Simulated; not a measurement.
Geometry (Å), basis def2-TZVPD:
```xyz
4

C     -0.55287     0.11927    -0.19019
O      0.68317    -0.14339     0.12043
H     -1.25806    -0.68733     0.05740
H     -0.89004     1.11883     0.12027
```

Output of a run of the program:

```
WARN dft: RAYON_NUM_THREADS=1 ignored (pool sized by the plan → 1); use --threads N
Functional definition: SVWN5
integrals: 0.01 GiB planned
460 factors; their error is unknown
mean field: 0.22 GiB planned
mean field evaluation 1: about -3085.6344 eV, gradient 2.8e1 eV
mean field evaluation 2: about -3082.6704 eV, gradient 3.5e1 eV
mean field evaluation 4: about -3089.1115 eV, gradient 5.5e0 eV
mean field evaluation 8: about -3089.2146 eV, gradient 3.7e-2 eV
mean field evaluation 16: about -3089.2146 eV, gradient 1.3e-5 eV
mean field -3089.21461560 eV, -113.5265431783 hartree, gradient 1.3e-5 eV, S^2 2.003015; 0 other end points of the search recorded, 0 dependent functions left out
the calculation of the forces begins
reference -3089.21465405 eV, -113.5265445914 hartree; 9, 7 occupied and 86, 88 virtual orbitals, 460 factors
Total energy: -3089.21465405 eV, -113.5265445914 hartree
Atom 0 at    -0.552874     0.119273    -0.190185 Å, force     1.888837    -0.383402    -0.042030 eV/Å
Atom 1 at     0.683169    -0.143393     0.120430 Å, force    -1.199782     0.255222    -0.309025 eV/Å
Atom 2 at    -1.258062    -0.687326     0.057399 Å, force    -0.417125    -0.292202     0.163125 eV/Å
Atom 3 at    -0.890043     1.118834     0.120271 Å, force    -0.271930     0.420382     0.187930 eV/Å
Dipole moment:    -0.305256     0.058226     0.114098 e Å
```

Write an input that produces this run.

This is not unique; one that fits is 
Input:
```yaml
crystal:
  periodic: [false, false, false]
  atoms:
    - {symbol: C, position_ang: [-0.55287434, 0.11927273, -0.19018522]}
    - {symbol: O, position_ang: [0.68316887, -0.14339306, 0.12043022]}
    - {symbol: H, position_ang: [-1.25806185, -0.68732560, 0.05739851]}
    - {symbol: H, position_ang: [-0.89004310, 1.11883370, 0.12027106]}
basis:
  gaussian:
    orbitals: def2-TZVPD
hamiltonian:
  xc: {name: SVWN5}
magnetization: {spin_polarized: true, initial_magnetization: 2}
output: {forces: true}
```
